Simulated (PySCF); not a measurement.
From one molecule to another.

First species: C5H4ClF3N2.
SMILES with atom numbers: `[CH3:1][n:2]1[n:3][c:4]([C:5]([F:6])([F:7])[F:8])[cH:9][c:10]1[Cl:11]` (hydrogens: H12, H13, H14 on C1; H15 on C9)

Second species: isoxazole, C3H3NO.
Numbering: `[cH:1]1[cH:2][n:3][o:4][cH:5]1` (hydrogens: H6 on C1; H7 on C2; H8 on C5)

Levels: CAM-B3LYP/def2-SVPD for dipole moment, HOMO energy, LUMO energy, HOMO–LUMO gap, static isotropic polarisability and electronic spatial extent ⟨r²⟩ about the centre of nuclear charge; TDDFT CAM-B3LYP/def2-SVPD for lowest singlet excitation; PBE0-D3(BJ)/def2-SVP for rotational constant A and rotational constant C. Geometries: PBE0-D3(BJ)/def2-SVP. Each species is one conformer at its optimised geometry, gas phase, non-relativistic unless stated; the electronic structure was computed with PySCF and density fitting.

The conformers computed, where there is a choice (atom-mapped SMILES and torsion angles):
- `[CH3:1][n:2]1[n:3][c:4]([C:5]([F:6])([F:7])[F:8])[cH:9][c:10]1[Cl:11]`: N3–C4–C5–F6 52°

Task: Which has the higher HOMO energy?

Result: The first: -8.94 eV against -9.26 eV, a difference of 0.32 eV.

Task: Which has the higher rotational constant C?

Result: The second: 4.914 GHz against 0.455 GHz, a difference of 4.459 GHz.

Task: Which has the higher HOMO–LUMO gap?

Result: The second: 9.80 eV against 9.52 eV, a difference of 0.28 eV.

Task: Which has the higher dipole moment?

Result: The first: 4.03 D against 3.08 D, a difference of 0.95 D.

Task: Which of the two has the higher rotational constant A, and by how much?

Result: The second: 9.923 GHz against 2.087 GHz, a difference of 7.836 GHz.

Task: Which of the two has the higher static isotropic polarisability, and by how much?

Result: The first: 87.3 au against 41.8 au, a difference of 45.5 au.

Task: Which of the two has the higher ⟨r²⟩, and by how much?

Result: The first: 2225 bohr² against 274 bohr², a difference of 1951 bohr².

Task: Which has the higher S1 energy?

Result: The second: 6.58 eV against 6.49 eV, a difference of 0.09 eV.

On the first: No computed singlet falls in the visible range (750 to 380 nm, 1.65 to 3.26 eV); S1 lies 3.23 eV above its blue end. The 6 singlets span 6.49 to 7.59 eV, and their oscillator strengths add up to 0.21.

On the second: The dipole matches unit charges of opposite sign 0.64 Å apart (1 e·Å = 4.8032 D). The 10 singlets span 6.58 to 8.88 eV, and their oscillator strengths add up to 0.53.

Wall times with 8 to 15 atoms in the input: TDDFT CAM-B3LYP/def2-SVPD (2 runs), 35 s to 2 min each; PBE0-D3(BJ)/def2-SVP geometry optimisation (2 runs), 16 s to 2.4 min each. They ran on one thread of Arm Neoverse V1 (where recorded). This isn't a like-for-like benchmark. Some hosts were shared with other jobs, which can slow a run.
